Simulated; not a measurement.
Chalcopyrite AgGaSe2, relaxed (plane waves) with several semilocal functionals. Each gives its own volume and its own bulk modulus:

| level | V0 (Å³/atom) | bulk modulus (GPa) | ln V0 | ln B0 |
|---|---|---|---|---|
| LDA | 23.465 | 67.4 | 3.1555 | 4.2106 |
| PBEsol-D3(BJ) | 23.510 | 66.0 | 3.1574 | 4.1897 |
| PBEsol | 24.290 | 60.3 | 3.1901 | 4.0993 |
| PBE-D4 | 24.541 | 58.1 | 3.2003 | 4.0622 |
| PBE-D3(BJ) | 24.651 | 57.0 | 3.2048 | 4.0431 |
| revPBE | 26.543 | 44.6 | 3.2788 | 3.7977 |

Task: Fit a straight line to ln B0 against ln V0. What does it predict for r²SCAN, whose volume is 24.873 Å³/atom?

Result: With x = ln V0 and y = ln B0: means 3.19782 and 4.06710; Σ(Δx Δy) = -0.0333, Σ(Δx²) = 0.0101, so the slope is -3.30. At x = 3.2138 the line gives y = 4.06710 + (-3.30) × (3.2138 − 3.19782) = 4.0144, or 55.4 GPa. The run with r²SCAN gives 57.4 GPa, +3.6 % from the line. The rows used scatter about it by up to 1.1 %, while the largest value lies 51 % above the smallest.

The program's density-functional and Hartree–Fock values are scalar-relativistic unless marked +SOC, with PAW data made under PBE.

The program is a code for electronic structure.
